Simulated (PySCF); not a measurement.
Species: C4H5O2 (charge -1).
Atom-mapped SMILES: `[CH3:1]/[CH:2]=[CH:3]\[C:4](=[O:5])[O-:6]` (hydrogens: H7, H8, H9 on C1; H10 on C2; H11 on C3)

Torsions of this conformer, `[CH3:1]/[CH:2]=[CH:3]\[C:4](=[O:5])[O-:6]`: C2–C3–C4–O5 -175°.

The closed-shell ground state was solved at several levels (PySCF, density fitting, gas phase, non-relativistic). Geometry: PBE0-D3(BJ)/def2-SVP; no solvent, vibrations or thermal averaging. The geometry's basis has no diffuse functions, a weakness for an anion. No diffuse functions stand in pcJ-1, pcSseg-1 and pcSseg-2, which bears on an anion's orbital energies.

```tsv
level	basis functions	HOMO (eV)	LUMO (eV)	gap (eV)
KT2/pcSseg-2	286	-0.04	3.22	3.26
B3LYP/pcJ-1	212	-0.86	4.19	5.05
PBE0/def2-SVPD	166	-1.60	4.10	5.70
```

What might PBE0/pcSseg-1 (127 basis functions) give for the same quantities?

HOMO -1.15 eV, LUMO 4.39 eV, gap 5.54 eV.

Over all these levels, which gives the widest orbital gap and which the narrowest?

PBE0/def2-SVPD (global hybrid, 25 % exact exchange) has the widest, 5.70 eV, and KT2/pcSseg-2 (GGA) the narrowest, 3.26 eV. Functional and basis both differ between the two, so the spread mixes both effects.

Wall time of the runs with 11 atoms in the input: PBE0/pcSseg-1 NMR shielding, 12 s; B3LYP/pcJ-1 indirect spin-spin coupling, 19 s; KT2/pcSseg-2 NMR shielding, 51 s; TDDFT PBE0/def2-SVPD, 1.9 min. They ran on one thread (processor not recorded). Each time covers all that its run computed.
